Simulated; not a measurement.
Energy profile

The step: C₂H₄Cl₂ (ClCCCl) → C₂H₃Cl (C=CCl) + HCl; bonds formed: Cl1–H8; bonds broken: Cl1–C2, C5–H8 (atoms numbered as in the saddle structure below).

| atom | x (Å) | y (Å) | z (Å) |
| --- | --- | --- | --- |
| Cl1 | -2.1453 | 0.4772 | -0.4701 |
| C2 | 0.0168 | -0.6964 | -0.3392 |
| H3 | 0.1067 | -0.6718 | -1.4167 |
| H4 | -0.4905 | -1.5399 | 0.1089 |
| C5 | 0.6230 | 0.2572 | 0.4701 |
| Cl6 | 1.7066 | 1.4249 | -0.2104 |
| H7 | 0.7727 | 0.0643 | 1.5257 |
| H8 | -0.5900 | 0.6845 | 0.3317 |

Electronic energies by CCSD(T) at an estimated basis limit (MP2 extrapolated from triple and quadruple zeta, plus CCSD(T) − MP2 in triple zeta), on PBE0-D4/def2-TZVP structures; C₂H₄Cl₂, closed shell; no counterpoise correction. Computed with an electronic-structure code (basis: def2-TZVPP and def2-QZVPP); correlated methods freeze the cores. Extrapolation: Hartree–Fock as exp(−7.88 √X), correlation as X^−2.97.

Task: Give the profile in kJ/mol, counted from the start structure. (To be estimated.)

Result: By the calculation:
```tsv
point	kJ/mol
start structure	0.0
saddle	277.2
end structure	68.5
separated: HCl (Cl1, H8; singlet) + C₂H₃Cl (linked as [CH2][CH][Cl]; C2, H3, H4, C5, Cl6, H7; singlet)	77.8
```

No T1 diagnostic of these runs exceeds 0.023.

For scale, one of the runs: CCSD(T)/def2-TZVPP, 202 basis functions, launched by `dft run in.yaml --threads 4 --pin off --events-out ev --progress --plain --max-ram 9574MiB`. The run took 36 s on 4 CPU threads of a Oxide Virtual Turin-like (shared host), with 2.4 GiB of host memory at its peak.
